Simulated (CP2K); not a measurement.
# [HO2]− (hydroperoxide(1-)) at PM6

What is the vertical ionisation energy of [HO2]− (hydroperoxide(1-)) at PM6? 

Program for the calculation: CP2K 2026.2.

2 further runs of the same task are left out: 2 set aside as unsound or not needed.

### 1 The system as given

[HO2]− has 3 atoms, charge -1, and is taken as a singlet. SMILES: `[O-]O`. The shape is that of a GFN2-xTB optimisation.

Bond lengths: O1–O2 1.458 Å, O2–H3 0.963 Å. Angles: O1–O2–H3 100.3°.

### 2 Energy and gradient at PM6

Contents of gas.inp:

```
&global
  project_name gas
  run_type ENERGY_FORCE
  print_level MEDIUM
&end global
&force_eval
  method QUICKSTEP
  &dft
    charge -1
    ! Quickstep
    &qs
      method PM6
      eps_default 1.0E-10
      &se
        &coulomb
          cutoff [angstrom] 50
          rc_range [angstrom] 0
        &end coulomb
        &exchange
          cutoff [angstrom] 50
          rc_range [angstrom] 0
        &end exchange
      &end se
    &end qs
    ! no periodic images
    &poisson
      periodic NONE
      poisson_solver ANALYTIC
    &end poisson
    ! SCF settings
    &scf
      scf_guess ATOMIC
      eps_scf 1.0E-07
      max_scf 40
      &ot
        minimizer CG
        preconditioner FULL_ALL
      &end ot
      &outer_scf
        eps_scf 1.0E-07
        max_scf 5
      &end outer_scf
    &end scf
    ! extra output
    &print
      &moments
        periodic F
        reference COM
        max_moment 1
      &end moments
      &mo_cubes
        nlumo 3
        nhomo -1
        write_cube F
      &end mo_cubes
      &hirshfeld OFF
      &end hirshfeld
    &end print
  &end dft
  ! atoms, cell and kinds
  &subsys
    &cell
      abc 11 11.6 10.4
      periodic NONE
    &end cell
    &coord
      O      5.022735     6.594975     5.078935
      O      5.133325     5.145075     4.978735
      H      5.977265     5.005025     5.421265
    &end coord
  &end subsys
  &print
    &forces ON
    &end forces
  &end print
&end force_eval
```

The run is started by

```sh
OMP_NUM_THREADS=1 cp2k.psmp -i gas.inp -o gas.out
```

Standard output:

```text
CP2K| version string:                                       CP2K version 2026.2
[...]
 GLOBAL| Method name                                                        CP2K
[...]
 GLOBAL| Run type                                                   ENERGY_FORCE
[...]
                             - Atoms:                                          3
[...]
                             - Spherical basis functions:                      9
[...]
 Number of electrons:                                                         14
[...]
     1 OT CG       0.15E+00    0.0     0.33269255       -20.8458797868 -2.08E+01
[...]
     8 OT CG       0.37E+00    0.0     0.00000009       -21.8066796223 -7.67E-12
  *** SCF run converged in     8 steps ***
  Core-core repulsion energy [eV]:                            377.93981999979769
  Core Hamiltonian energy [eV]:                             -1049.03844131735582
  Two-electron integral energy [eV]:                          155.41738295434419
  Electronic energy [eV]:                                    -971.32974984018381
  Total energy [eV]:                                         -593.38992984038612
  Atomic reference energy [eV]:                               592.92619533960340
  Heat of formation [kcal/mol]:                               -10.69397248388425
[...]
 SE_DIPOLE| Moment [Debye]         -1.55058962       2.65079753      -0.54858494
 SE_DIPOLE| Derivative [a.u.]       0.00000000       0.00000000       0.00000000
 *** WARNING in qs_scf_post_se.F:140 :: Printing of MO cube files not ***
 *** implemented for Semi-Empirical method.                           ***
 ENERGY| Total FORCE_EVAL ( QS ) energy [hartree]            -21.806679622348124
 FORCES| Atomic forces [hartree/bohr]
 FORCES|   Atom     x               y               z               |f|
 FORCES|      1  6.85830075E-03 -3.89080703E-02 -5.77465582E-04   3.95121208E-02
 FORCES|      2 -1.25234070E-02  3.31638860E-02 -3.13182493E-03   3.55877421E-02
 FORCES|      3  5.66510623E-03  5.74418430E-03  3.70929051E-03   8.87963501E-03
 FORCES| Sum     0.00000000E+00  2.22044605E-16  1.38777878E-17
 FORCES| Total atomic force                                       2.22477863E-16
[...]
```

It took 1.7 s on 1 thread of Intel Xeon 6975P-C (Granite Rapids), shared host; peak memory 0.18 GiB.

### 3 Doublet neutral HO2

Contents of molecule.inp:

```
&global
 project molecule
 run_type ENERGY_FORCE
 print_level MEDIUM
&end global

&force_eval
 method QS
 &dft
  multiplicity 2
  lsd T
  &qs
   method PM6
   eps_default 1.0E-10
   &se
    &coulomb
     cutoff [angstrom] 50
     rc_range [angstrom] 0
    &end coulomb
    &exchange
     cutoff [angstrom] 50
     rc_range [angstrom] 0
    &end exchange
   &end se
  &end qs
  &poisson
   periodic NONE
   poisson_solver ANALYTIC
  &end poisson
  &scf
   scf_guess ATOMIC
   eps_scf 1.0E-07
   max_scf 100
   &diagonalization
    algorithm STANDARD
   &end diagonalization
   &mixing
    method DIRECT_P_MIXING
    alpha 0.4
   &end mixing
  &end scf
  &print
   &moments
    periodic F
    reference COM
    max_moment 1
   &end moments
   &mo ON
    energies T
    occupation_numbers T
    ndigits 6
    &each
     qs_scf 0
    &end each
    add_last NUMERIC
   &end mo
   &hirshfeld OFF
   &end hirshfeld
  &end print
 &end dft
 &subsys
  &cell
   abc 11 11.6 10.4
   periodic NONE
  &end cell
  &coord
   O      5.022735     6.594975     5.078935
   O      5.133325     5.145075     4.978735
   H      5.977265     5.005025     5.421265
  &end coord
 &end subsys
 &print
  &forces ON
  &end forces
 &end print
&end force_eval
```

The run is started by

```sh
OMP_NUM_THREADS=1 cp2k.psmp -i molecule.inp -o molecule.out
```

Standard output:

```text
CP2K| version string:                                       CP2K version 2026.2
[...]
 GLOBAL| Method name                                                        CP2K
[...]
 GLOBAL| Run type                                                   ENERGY_FORCE
[...]
                             - Atoms:                                          3
[...]
                             - Spherical basis functions:                      9
[...]
 Number of electrons:                                                          7
[...]
     1 P_Mix/Diag. 0.40E+00    0.0     0.48335678       -19.7586038810 -1.98E+01
[...]
    30 DIIS/Diag.  0.10E-06    0.0     0.00000008       -21.7544260070 -1.24E-13
  *** SCF run converged in    30 steps ***
  Core-core repulsion energy [eV]:                            377.93981999979769
  Core Hamiltonian energy [eV]:                              -981.69309568043320
  Two-electron integral energy [eV]:                           23.57047805160386
  Electronic energy [eV]:                                    -969.90785665463136
  Total energy [eV]:                                         -591.96803665483367
  Atomic reference energy [eV]:                               592.92619533960340
  Heat of formation [kcal/mol]:                                22.09566593131854
[...]
 SE_DIPOLE| Moment [Debye]         -1.40178501       0.96076414      -0.65458150
 SE_DIPOLE| Derivative [a.u.]       0.00000000       0.00000000       0.00000000
 ENERGY| Total FORCE_EVAL ( QS ) energy [hartree]            -21.754426006974512
 FORCES| Atomic forces [hartree/bohr]
 FORCES|   Atom     x               y               z               |f|
 FORCES|      1  8.06594029E-03 -9.90523254E-02 -6.56811796E-03   9.95970016E-02
 FORCES|      2 -2.81920288E-02  1.01514664E-01 -4.08220682E-03   1.05435676E-01
 FORCES|      3  2.01260885E-02 -2.46233835E-03  1.06503248E-02   2.29030995E-02
 FORCES| Sum     0.00000000E+00  1.38777878E-16 -1.38777878E-17
 FORCES| Total atomic force                                       1.39470041E-16
[...]
```

Run time: 0.95 s. Hardware: 1 thread of Intel Xeon 6975P-C (Granite Rapids), shared host; peak memory 0.18 GiB.

### 4 Outcome

At PM6:

```
                                                      quantity           value
                                  singlet [HO2]−: total energy    -21.80668 Eh
     singlet [HO2]−: heat of formation at this unrelaxed shape  -10.7 kcal/mol
                      singlet [HO2]−: largest force on an atom      2.032 eV/Å
                             doublet neutral HO2: total energy    -21.75443 Eh
                            doublet neutral HO2: dipole moment          1.82 D
       doublet neutral HO2: HOMO energy (highest over α and β)       -10.10 eV
doublet neutral HO2: heat of formation at this unrelaxed shape   22.1 kcal/mol
                 doublet neutral HO2: largest force on an atom      5.422 eV/Å
           vertical detachment energy (to the doublet neutral)        1.422 eV
```

**Reading.** Removing an electron at fixed nuclei costs 1.42 eV (33 kcal/mol). The largest force (singlet [HO2]−) is 2.03 eV/Å: the shape isn't a stationary point for this species at this level.
